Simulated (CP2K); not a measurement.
# doublet [C3H4]+: a chain of runs

Aim: a series of 9 runs (U-r2SCAN/cc-pVDZ, r2SCAN/aug-cc-pVDZ, U-r2SCAN/aug-cc-pVDZ, r2SCAN/cc-pVTZ, U-r2SCAN/cc-pVTZ, r2SCAN/aug-cc-pVTZ, U-r2SCAN/aug-cc-pVTZ, r2SCAN/cc-pVQZ, and more) of C3H4. 

The results are computed with CP2K 2026.2.

1 further run of the same task is left out (set aside as unsound or not needed).

### Step 1. The system as given

The species is [C3H4]+ (7 atoms), meant as a doublet with charge +1. As SMILES of the parent species, `C#CC`. The shape is that of a GFN2-xTB optimisation. That shape belongs to the parent species and isn't relaxed for this state.

Bond lengths: C1–C2 1.196 Å, C2–C3 1.445 Å, C1–H4 1.048 Å, C3–H5 1.090 Å, C3–H6 1.090 Å, C3–H7 1.089 Å. Angles: C1–C2–C3 179.4°, C2–C1–H4 179.3°, C2–C3–H5 109.9°, C2–C3–H6 110.2°, C2–C3–H7 109.9°, H5–C3–H6 108.9°, H5–C3–H7 109.0°, H6–C3–H7 109.0°.

### Step 2. Energy and forces at U-r2SCAN/cc-pVDZ (run 1)

The input, run.inp:

```
&GLOBAL
  PROJECT_NAME run
  RUN_TYPE ENERGY_FORCE
  PRINT_LEVEL MEDIUM
&END GLOBAL

&FORCE_EVAL
  METHOD QS
  &DFT
    BASIS_SET_FILE_NAME ./cc_pvdz.basis
    POTENTIAL_FILE_NAME POTENTIAL
    CHARGE 1
    MULTIPLICITY 2
    UKS T
    &QS
      METHOD GAPW
      EPS_DEFAULT 1.0E-10
    &END QS
    &MGRID
      CUTOFF 280
      REL_CUTOFF 50
      NGRIDS 4
    &END MGRID
    &POISSON
      PERIODIC NONE
      POISSON_SOLVER MULTIPOLE
    &END POISSON
    &SCF
      SCF_GUESS ATOMIC
      EPS_SCF 1.0E-06
      MAX_SCF 40
      &OT ON
        MINIMIZER DIIS
        PRECONDITIONER FULL_SINGLE_INVERSE
      &END OT
      &OUTER_SCF
        EPS_SCF 1.0E-06
        MAX_SCF 8
      &END OUTER_SCF
    &END SCF
    &XC
      &XC_FUNCTIONAL
        &MGGA_X_R2SCAN
        &END MGGA_X_R2SCAN
        &MGGA_C_R2SCAN
        &END MGGA_C_R2SCAN
      &END XC_FUNCTIONAL
    &END XC
    &PRINT
      &MOMENTS
        PERIODIC F
        REFERENCE COM
        MAX_MOMENT 1
      &END MOMENTS
      &MO_CUBES
        NLUMO 5
        NHOMO -1
        WRITE_CUBE F
      &END MO_CUBES
      &HIRSHFELD OFF
      &END HIRSHFELD
    &END PRINT
  &END DFT
  ! atoms, cell and kinds
  &SUBSYS
    &CELL
      ABC [angstrom] 11.8 10.4 10.8
      PERIODIC NONE
    &END CELL
    &COORD
      C     -1.341780    -0.664800    -0.783180
      C     -0.397230    -0.188310    -0.225190
      C      0.752570     0.375410     0.444200
      H     -2.162750    -1.083700    -1.282940
      H      1.249080     1.091150    -0.210900
      H      0.444290     0.886130     1.356390
      H      1.455830    -0.415880     0.701630
    &END COORD
    &TOPOLOGY
      &CENTER_COORDINATES
      &END CENTER_COORDINATES
    &END TOPOLOGY
    &KIND C
      BASIS_SET cc-pVDZ
      POTENTIAL ALL
    &END KIND
    &KIND H
      BASIS_SET cc-pVDZ
      POTENTIAL ALL
    &END KIND
  &END SUBSYS
  ! extra output
  &PRINT
    &FORCES ON
    &END FORCES
  &END PRINT
&END FORCE_EVAL
```

The run is started by

```
$ OMP_NUM_THREADS=2 cp2k.psmp run.inp > run.out
```

The program printed:

```text
CP2K| version string:                                       CP2K version 2026.2
[...]
 GLOBAL| Method name                                                        CP2K
[...]
 GLOBAL| Run type                                                   ENERGY_FORCE
[...]
 DFT| Spin unrestricted (spin-polarized) Kohn-Sham calculation               UKS
 DFT| Multiplicity                                                             2
[...]
 DFT| Charge                                                                   1
[...]
 FUNCTIONAL| MGGA_X_R2SCAN:
[...]
 FUNCTIONAL| MGGA_C_R2SCAN:
[...]
 QS| Method:                                                                GAPW
[...]
 QS| Density cutoff [a.u.]:                                                140.0
[...]
 QS| Relative density cutoff [a.u.]:                                        25.0
[...]
                             - Atoms:                                          7
[...]
                             - Spherical basis functions:                     62
[...]
 Number of electrons:                                                         11
[...]
     1 OT DIIS     0.80E-01    1.6     0.32826390      -108.5554738036 -1.09E+02
[...]
     6 OT DIIS     0.80E-01    1.9     0.00000072      -116.2065066703 -2.15E-11
  *** SCF run converged in     6 steps ***
[...]
  Overlap energy of the core charge distribution:               0.00007905129098
  Self energy of the core charge distribution:                -92.98013569263121
  Core Hamiltonian energy:                                    -20.38567248999713
  Hartree energy:                                              38.36269832177423
  Exchange-correlation energy:                                 -6.48893762041743
[...]
 HOMO - LUMO gap [eV] :    1.093190
[...]
 ENERGY| Total FORCE_EVAL ( QS ) energy [hartree]           -116.206506670321971
 FORCES| Atomic forces [hartree/bohr]
 FORCES|   Atom     x               y               z               |f|
 FORCES|      1 -8.01579359E-02 -4.03884472E-02 -4.79519986E-02   1.01764019E-01
 FORCES|      2  1.22591424E-01  5.90315816E-02  6.93345508E-02   1.52711050E-01
 FORCES|      3 -3.86313911E-02 -4.38943377E-03 -1.49510884E-03   3.89086990E-02
 FORCES|      4 -2.31127310E-02 -1.15759282E-02 -1.34493477E-02   2.91390701E-02
 FORCES|      5  9.86007044E-03  4.58164551E-03 -1.13606858E-02   1.57250643E-02
 FORCES|      6 -2.45928391E-03  3.33317062E-03  6.91233936E-03   8.05844521E-03
 FORCES|      7  1.20786281E-02 -1.05795495E-02 -1.97999855E-03   1.61783967E-02
 FORCES| Sum     1.68780732E-04  1.30390696E-05  9.75061471E-06
 FORCES| Total atomic force                                       1.69564227E-04
[...]
```

Run time: 5.3 min. Hardware: 2 threads of Arm Neoverse V1, shared host; peak memory 1 GiB.

### Step 3. Singlet neutral C3H4: energy and gradient at r2SCAN/aug-cc-pVDZ (run 2)

The input, gas.inp:

```
&GLOBAL
  PROJECT gas
  RUN_TYPE ENERGY_FORCE
  PRINT_LEVEL MEDIUM
&END GLOBAL

&FORCE_EVAL
  METHOD Quickstep
  &DFT
    BASIS_SET_FILE_NAME ./aug_cc_pvdz.basis
    POTENTIAL_FILE_NAME POTENTIAL
    &QS
      METHOD GAPW
      EPS_DEFAULT 1.0E-10
    &END QS
    &MGRID
      CUTOFF 280
      REL_CUTOFF 50
      NGRIDS 4
    &END MGRID
    &POISSON
      PERIODIC NONE
      POISSON_SOLVER MULTIPOLE
    &END POISSON
    &SCF
      SCF_GUESS ATOMIC
      EPS_SCF 1.0E-06
      MAX_SCF 150
      ADDED_MOS 10
      &DIAGONALIZATION
        ALGORITHM STANDARD
      &END DIAGONALIZATION
      &MIXING
        METHOD DIRECT_P_MIXING
        ALPHA 0.4
      &END MIXING
    &END SCF
    &XC
      &XC_FUNCTIONAL
        &MGGA_X_R2SCAN
        &END MGGA_X_R2SCAN
        &MGGA_C_R2SCAN
        &END MGGA_C_R2SCAN
      &END XC_FUNCTIONAL
    &END XC
    &PRINT
      &MOMENTS
        PERIODIC F
        REFERENCE COM
        MAX_MOMENT 1
      &END MOMENTS
      &MO ON
        ENERGIES T
        OCCUPATION_NUMBERS T
        NDIGITS 6
        &EACH
          QS_SCF 0
        &END EACH
        ADD_LAST NUMERIC
      &END MO
      &HIRSHFELD OFF
      &END HIRSHFELD
    &END PRINT
  &END DFT
  &SUBSYS
    &CELL
      ABC 11.8 10.4 10.8
      PERIODIC NONE
    &END CELL
    &COORD
      C     -1.341780    -0.664800    -0.783180
      C     -0.397230    -0.188310    -0.225190
      C      0.752570     0.375410     0.444200
      H     -2.162750    -1.083700    -1.282940
      H      1.249080     1.091150    -0.210900
      H      0.444290     0.886130     1.356390
      H      1.455830    -0.415880     0.701630
    &END COORD
    &TOPOLOGY
      &CENTER_COORDINATES
      &END CENTER_COORDINATES
    &END TOPOLOGY
    &KIND C
      BASIS_SET aug-cc-pVDZ
      POTENTIAL ALL
    &END KIND
    &KIND H
      BASIS_SET aug-cc-pVDZ
      POTENTIAL ALL
    &END KIND
  &END SUBSYS
  &PRINT
    &FORCES ON
    &END FORCES
  &END PRINT
&END FORCE_EVAL
```

The run is started by

```
$ OMP_NUM_THREADS=2 cp2k.psmp gas.inp > gas.out
```

The program printed:

```text
CP2K| version string:                                       CP2K version 2026.2
[...]
 GLOBAL| Method name                                                        CP2K
[...]
 GLOBAL| Run type                                                   ENERGY_FORCE
[...]
 DFT| Spin restricted Kohn-Sham (RKS) calculation                            RKS
 DFT| Multiplicity                                                             1
[...]
 DFT| Charge                                                                   0
[...]
 FUNCTIONAL| MGGA_X_R2SCAN:
[...]
 FUNCTIONAL| MGGA_C_R2SCAN:
[...]
 QS| Method:                                                                GAPW
[...]
 QS| Density cutoff [a.u.]:                                                140.0
[...]
 QS| Relative density cutoff [a.u.]:                                        25.0
[...]
                             - Atoms:                                          7
[...]
                             - Spherical basis functions:                    105
[...]
 Number of electrons:                                                         22
[...]
     1 P_Mix/Diag. 0.40E+00    1.1     3.41646094      -116.9463541963 -1.17E+02
[...]
    15 DIIS/Diag.  0.19E-06    1.3     0.00000084      -116.5843068163 -2.16E-12
  *** SCF run converged in    15 steps ***
[...]
  Overlap energy of the core charge distribution:               0.00007905129098
  Self energy of the core charge distribution:                -92.98013569263121
  Core Hamiltonian energy:                                    -20.09105894502363
  Hartree energy:                                              37.98118090173433
  Exchange-correlation energy:                                 -6.78606892572893
[...]
 ENERGY| Total FORCE_EVAL ( QS ) energy [hartree]           -116.584306816267244
 FORCES| Atomic forces [hartree/bohr]
 FORCES|   Atom     x               y               z               |f|
 FORCES|      1 -2.01318831E-02 -1.01213412E-02 -1.20958601E-02   2.55742858E-02
 FORCES|      2  2.62236496E-02  1.29064397E-02  1.54947667E-02   3.30808673E-02
 FORCES|      3 -2.14937216E-03 -5.28954149E-04 -1.18724235E-03   2.51179967E-03
 FORCES|      4 -1.41602051E-02 -6.96899778E-03 -8.17497287E-03   1.77738156E-02
 FORCES|      5  4.42645196E-03  4.51212738E-03 -2.11862609E-03   6.66643435E-03
 FORCES|      6  1.91614216E-04  3.37013185E-03  5.57674589E-03   6.51878819E-03
 FORCES|      7  5.61897061E-03 -3.17605353E-03  2.50538554E-03   6.92366257E-03
 FORCES| Sum     1.92260931E-05 -6.64769271E-06  1.96752445E-07
 FORCES| Total atomic force                                       2.03438735E-05
[...]
```

Wall time 21 s (2 threads of Arm Neoverse V1, shared host); peak memory 0.79 GiB.

Runs 3 to 5 aren't shown in full; the table further down has their settings and results.

### Step 4. Singlet neutral C3H4: energy and forces at r2SCAN/aug-cc-pVTZ (run 6)

The input, calc.inp:

```
&GLOBAL
  PROJECT_NAME calc
  RUN_TYPE ENERGY_FORCE
  PRINT_LEVEL MEDIUM
&END GLOBAL
&FORCE_EVAL
  METHOD QS
  &DFT
    BASIS_SET_FILE_NAME ./aug_cc_pvtz.basis
    POTENTIAL_FILE_NAME POTENTIAL
    ! Quickstep
    &QS
      METHOD GAPW
      EPS_DEFAULT 1.0E-10
    &END QS
    ! real-space grids
    &MGRID
      CUTOFF 280
      REL_CUTOFF 50
      NGRIDS 4
    &END MGRID
    &POISSON
      PERIODIC NONE
      POISSON_SOLVER MULTIPOLE
    &END POISSON
    &SCF
      SCF_GUESS ATOMIC
      EPS_SCF 1.0E-06
      MAX_SCF 150
      ADDED_MOS 10
      &DIAGONALIZATION
        ALGORITHM STANDARD
      &END DIAGONALIZATION
      &MIXING
        METHOD DIRECT_P_MIXING
        ALPHA 0.4
      &END MIXING
    &END SCF
    ! exchange and correlation
    &XC
      &XC_FUNCTIONAL
        &MGGA_X_R2SCAN
        &END MGGA_X_R2SCAN
        &MGGA_C_R2SCAN
        &END MGGA_C_R2SCAN
      &END XC_FUNCTIONAL
    &END XC
    ! extra output
    &PRINT
      &MOMENTS
        PERIODIC F
        REFERENCE COM
        MAX_MOMENT 1
      &END MOMENTS
      &MO ON
        ENERGIES T
        OCCUPATION_NUMBERS T
        NDIGITS 6
        &EACH
          QS_SCF 0
        &END EACH
        ADD_LAST NUMERIC
      &END MO
      &HIRSHFELD OFF
      &END HIRSHFELD
    &END PRINT
  &END DFT
  ! structure
  &SUBSYS
    ! vacuum box
    &CELL
      ABC 11.8 10.4 10.8
      PERIODIC NONE
    &END CELL
    &COORD
      C     -1.341780    -0.664800    -0.783180
      C     -0.397230    -0.188310    -0.225190
      C      0.752570     0.375410     0.444200
      H     -2.162750    -1.083700    -1.282940
      H      1.249080     1.091150    -0.210900
      H      0.444290     0.886130     1.356390
      H      1.455830    -0.415880     0.701630
    &END COORD
    &TOPOLOGY
      &CENTER_COORDINATES
      &END CENTER_COORDINATES
    &END TOPOLOGY
    &KIND C
      BASIS_SET aug-cc-pVTZ
      POTENTIAL ALL
    &END KIND
    &KIND H
      BASIS_SET aug-cc-pVTZ
      POTENTIAL ALL
    &END KIND
  &END SUBSYS
  &PRINT
    &FORCES ON
    &END FORCES
  &END PRINT
&END FORCE_EVAL
```

The run is started by

```
$ OMP_NUM_THREADS=2 cp2k.psmp -i calc.inp > calc.out 2>&1
```

The program printed:

```text
CP2K| version string:                                       CP2K version 2026.2
[...]
 GLOBAL| Method name                                                        CP2K
[...]
 GLOBAL| Run type                                                   ENERGY_FORCE
[...]
 DFT| Spin restricted Kohn-Sham (RKS) calculation                            RKS
 DFT| Multiplicity                                                             1
[...]
 DFT| Charge                                                                   0
[...]
 FUNCTIONAL| MGGA_X_R2SCAN:
[...]
 FUNCTIONAL| MGGA_C_R2SCAN:
[...]
 QS| Method:                                                                GAPW
[...]
 QS| Density cutoff [a.u.]:                                                140.0
[...]
 QS| Relative density cutoff [a.u.]:                                        25.0
[...]
                             - Atoms:                                          7
[...]
                             - Spherical basis functions:                    230
[...]
 Number of electrons:                                                         22
[...]
     1 P_Mix/Diag. 0.40E+00    1.2     1.01082736      -116.9459788579 -1.17E+02
[...]
    15 DIIS/Diag.  0.38E-06    1.5     0.00000045      -116.6197823406  1.19E-11
  *** SCF run converged in    15 steps ***
[...]
  Overlap energy of the core charge distribution:               0.00007905129098
  Self energy of the core charge distribution:                -92.98013569263121
  Core Hamiltonian energy:                                    -20.00221075267520
  Hartree energy:                                              38.06467686156729
  Exchange-correlation energy:                                 -7.07552083460614
[...]
 ENERGY| Total FORCE_EVAL ( QS ) energy [hartree]           -116.619782340606449
 FORCES| Atomic forces [hartree/bohr]
 FORCES|   Atom     x               y               z               |f|
 FORCES|      1 -2.45603369E-03 -1.22856720E-03 -1.81150652E-03   3.28983810E-03
 FORCES|      2  7.56100671E-03  3.41079473E-03  4.47386332E-03   9.42431939E-03
 FORCES|      3 -2.62902727E-03 -7.65355036E-04 -1.47995036E-03   3.11252402E-03
 FORCES|      4 -8.82620478E-03 -4.24396054E-03 -4.91355909E-03   1.09570140E-02
 FORCES|      5  2.20820781E-03  1.20565025E-03  1.01212730E-03   2.71185840E-03
 FORCES|      6  1.74346243E-03  1.02386781E-03  1.37896422E-03   2.44734731E-03
 FORCES|      7  2.42197243E-03  5.97867217E-04  1.36301585E-03   2.84274654E-03
 FORCES| Sum     2.33836432E-05  2.97228991E-07  2.29547099E-05
 FORCES| Total atomic force                                       3.27689155E-05
[...]
```

It took 25 s on 2 threads of Arm Neoverse V1, shared host; peak memory 0.8 GiB.

Runs 7 to 8 aren't shown in full; the table further down has their settings and results.

### Step 5. Energy and gradient at U-r2SCAN/cc-pVQZ (run 9)

The input, calc.inp:

```
&global
   project_name calc
   run_type ENERGY_FORCE
   print_level MEDIUM
&end global

&force_eval
   method QUICKSTEP
   &dft
      basis_set_file_name ./cc_pvqz.basis
      potential_file_name POTENTIAL
      charge 1
      multiplicity 2
      unrestricted_kohn_sham T
      &qs
         method GAPW
         eps_default 1.0E-10
      &end qs
      &mgrid
         cutoff 280
         rel_cutoff 50
         ngrids 4
      &end mgrid
      # cluster boundary conditions
      &poisson
         periodic NONE
         poisson_solver MULTIPOLE
      &end poisson
      # self-consistent field
      &scf
         scf_guess ATOMIC
         eps_scf 1.0E-06
         max_scf 40
         &ot ON
            minimizer DIIS
            preconditioner FULL_SINGLE_INVERSE
         &end ot
         &outer_scf
            eps_scf 1.0E-06
            max_scf 8
         &end outer_scf
      &end scf
      &xc
         &xc_functional
            &mgga_x_r2scan
            &end mgga_x_r2scan
            &mgga_c_r2scan
            &end mgga_c_r2scan
         &end xc_functional
      &end xc
      &print
         &moments
            periodic F
            reference COM
            max_moment 1
         &end moments
         &mo_cubes
            nlumo 5
            nhomo -1
            write_cube F
         &end mo_cubes
         &hirshfeld OFF
         &end hirshfeld
      &end print
   &end dft
   # atoms, cell and kinds
   &subsys
      &cell
         abc [angstrom] 11.8 10.4 10.8
         periodic NONE
      &end cell
      &coord
         C     -1.341780    -0.664800    -0.783180
         C     -0.397230    -0.188310    -0.225190
         C      0.752570     0.375410     0.444200
         H     -2.162750    -1.083700    -1.282940
         H      1.249080     1.091150    -0.210900
         H      0.444290     0.886130     1.356390
         H      1.455830    -0.415880     0.701630
      &end coord
      &topology
         &center_coordinates
         &end center_coordinates
      &end topology
      &kind C
         basis_set cc-pVQZ
         potential ALL
      &end kind
      &kind H
         basis_set cc-pVQZ
         potential ALL
      &end kind
   &end subsys
   &print
      &forces ON
      &end forces
   &end print
&end force_eval
```

The run is started by

```
$ OMP_NUM_THREADS=2 cp2k.psmp calc.inp > calc.out
```

The program printed:

```text
CP2K| version string:                                       CP2K version 2026.2
[...]
 GLOBAL| Method name                                                        CP2K
[...]
 GLOBAL| Run type                                                   ENERGY_FORCE
[...]
 DFT| Spin unrestricted (spin-polarized) Kohn-Sham calculation               UKS
 DFT| Multiplicity                                                             2
[...]
 DFT| Charge                                                                   1
[...]
 FUNCTIONAL| MGGA_X_R2SCAN:
[...]
 FUNCTIONAL| MGGA_C_R2SCAN:
[...]
 QS| Method:                                                                GAPW
[...]
 QS| Density cutoff [a.u.]:                                                140.0
[...]
 QS| Relative density cutoff [a.u.]:                                        25.0
[...]
                             - Atoms:                                          7
[...]
                             - Spherical basis functions:                    285
[...]
 Number of electrons:                                                         11
[...]
     1 OT DIIS     0.80E-01    2.5     0.15375617      -103.9505847229 -1.04E+02
[...]
    36 OT DIIS     0.80E-01    3.0     0.00000096      -116.2532114195 -6.86E-09
  *** SCF run converged in    36 steps ***
[...]
  Overlap energy of the core charge distribution:               0.00007905129098
  Self energy of the core charge distribution:                -92.98013569263121
  Core Hamiltonian energy:                                    -20.28700299599763
  Hartree energy:                                              38.02681675888476
  Exchange-correlation energy:                                 -6.40933645752745
[...]
 HOMO - LUMO gap [eV] :    1.160757
[...]
 ENERGY| Total FORCE_EVAL ( QS ) energy [hartree]           -116.253211420359818
 FORCES| Atomic forces [hartree/bohr]
 FORCES|   Atom     x               y               z               |f|
 FORCES|      1 -6.25307786E-02 -3.13011673E-02 -3.67770585E-02   7.90089449E-02
 FORCES|      2  9.66879033E-02  4.82914348E-02  5.99716909E-02   1.23601040E-01
 FORCES|      3 -1.48163013E-02 -9.11179609E-03 -3.08606094E-02   3.54249182E-02
 FORCES|      4 -1.54524936E-02 -7.67450266E-03 -9.00942466E-03   1.94639996E-02
 FORCES|      5 -1.22208058E-03  4.15236410E-03 -9.24380084E-05   4.32945185E-03
 FORCES|      6 -3.11720312E-03  1.37416195E-03  9.38844545E-03   9.98740128E-03
 FORCES|      7  3.90207004E-04 -5.65727321E-03  7.42403033E-03   9.34201413E-03
 FORCES| Sum    -6.07469080E-05  7.32215994E-05  4.46361446E-05
 FORCES| Total atomic force                                       1.05090318E-04
[...]
```

Run time: 12 min. Hardware: 2 threads of Arm Neoverse V1, shared host; peak memory 1 GiB.

### Step 6. The series

```csv
run,level,iteration cap,solver,partner,energy (Eh),HOMO energy (eV),LUMO energy (eV),⟨S²⟩,wall time
1,U-r2SCAN/cc-pVDZ,40,OT,cation,-116.206507,-14.66,-13.56,0.753,5.3 min
2,r2SCAN/aug-cc-pVDZ,150,DIAG,base,-116.584307,-6.71,0.24,–,21 s
3,U-r2SCAN/aug-cc-pVDZ,40,OT,cation,-116.210519,-14.64,-13.54,0.754,10 min
4,r2SCAN/cc-pVTZ,150,DIAG,base,-116.618685,-6.67,0.74,–,19 s
5,U-r2SCAN/cc-pVTZ,40,OT,cation,-116.245657,-14.66,-13.51,0.754,6.3 min
6,r2SCAN/aug-cc-pVTZ,150,DIAG,base,-116.619782,-6.71,0.26,–,25 s
7,U-r2SCAN/aug-cc-pVTZ,40,OT,cation,-116.246629,-14.65,-13.50,0.754,6.2 min
8,r2SCAN/cc-pVQZ,150,DIAG,base,-116.626355,-6.70,0.66,–,24 s
9,U-r2SCAN/cc-pVQZ,40,OT,cation,-116.253211,-14.66,-13.50,0.754,12 min
```

Convergence of the total energy of singlet C3H4 with the basis set, against the last point:

```csv
basis set,from the last (mEh),wall time
aug-cc-pVDZ,+42.048,21 s
cc-pVTZ,+7.671,19 s
aug-cc-pVTZ,+6.573,25 s
cc-pVQZ,+0.000,24 s
```

Convergence of the dipole moment of singlet C3H4 with the basis set, against the last point:

```csv
basis set,from the last (D),wall time
aug-cc-pVDZ,+0.0110,21 s
cc-pVTZ,-0.0083,19 s
aug-cc-pVTZ,+0.0072,25 s
cc-pVQZ,+0.0000,24 s
```

### Step 7. What came out

| quantity | value |
| --- | --- |
| run 9, U-r2SCAN/cc-pVQZ: total energy | -116.25321 Eh |
| run 9, U-r2SCAN/cc-pVQZ: HOMO energy (highest over α and β) | -14.66 eV |
| run 9, U-r2SCAN/cc-pVQZ: LUMO energy (lowest over α and β) | -13.50 eV |
| run 9, U-r2SCAN/cc-pVQZ: ⟨S²⟩ | 0.754 |
| run 9, U-r2SCAN/cc-pVQZ: largest force on an atom | 6.356 eV/Å |
| vertical ionisation energy (to the doublet cation), r2SCAN/aug-cc-pVDZ | 10.171 eV |
| vertical ionisation energy (to the doublet cation), r2SCAN/cc-pVTZ | 10.151 eV |
| vertical ionisation energy (to the doublet cation), r2SCAN/aug-cc-pVTZ | 10.154 eV |
| vertical ionisation energy (to the doublet cation), r2SCAN/cc-pVQZ | 10.154 eV |

In words: For the total energy of singlet C3H4 to stay within 10 mEh of the last point, cc-pVTZ is the first point of the series from which all later ones do (19 s against 24 s). For the dipole moment of singlet C3H4 to stay within 0.01 D of the last point, cc-pVTZ is the first point of the series from which all later ones do (19 s against 24 s). All runs together took 41 min, the longest 12 min.
